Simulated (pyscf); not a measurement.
Structures and frequencies: ωB97X-D3(BJ)/def2-SVP in PySCF.

Task: PBE/def2-TZVP puts the barrier of SnH₂ (SMILES [SnH2]) [singlet] + SnH₄ (SMILES [SnH4]) + H₂O (SMILES O) → HO–SnH₂–SnH₃ (SMILES [OH][SnH2][SnH3]) + H₂ (SMILES [H][H]) (multi-bond step; singlet surface; H–Sn, H–O broken, Sn–Sn, O–Sn, H–H formed) at 0.3 kcal/mol and the reaction energy at -30.8 kcal/mol, from the separated reactants. What do B3LYP-D3(BJ)/def2-TZVP, M06-2X/def2-TZVP, ωB97M-D3(BJ)/def2-TZVP give on the same structures?

Result: B3LYP-D3(BJ): ΔE‡ = 4.6 kcal/mol, ΔE = -30.2 kcal/mol; M06-2X: ΔE‡ = 2.5 kcal/mol, ΔE = -34.1 kcal/mol; ωB97M-D3(BJ): ΔE‡ = 8.3 kcal/mol, ΔE = -29.3 kcal/mol. PBE's barrier lies under all of them, by 2.3 to 8.1 kcal/mol. Its reaction energy lies among theirs. Low barriers are usual for a GGA, whose delocalisation error favours stretched bonds. On the reactant side the descent ends in an adduct with a O–Sn contact (not fully relaxed), 20.2 kcal/mol under the separated species and 18.4 kcal/mol under the saddle at ωB97X-D3(BJ)/def2-TZVP. What is counted as formed (O–Sn) is already present as a longer contact in the reactant adduct; forming that adduct is a step of its own. At ωB97X-D3(BJ) the barrier from the zero used here is -1.8 kcal/mol. This is the saddle that the search found; another between the same sides may lie lower. Elements past Kr carry the def2 core potentials, without spin-orbit coupling.
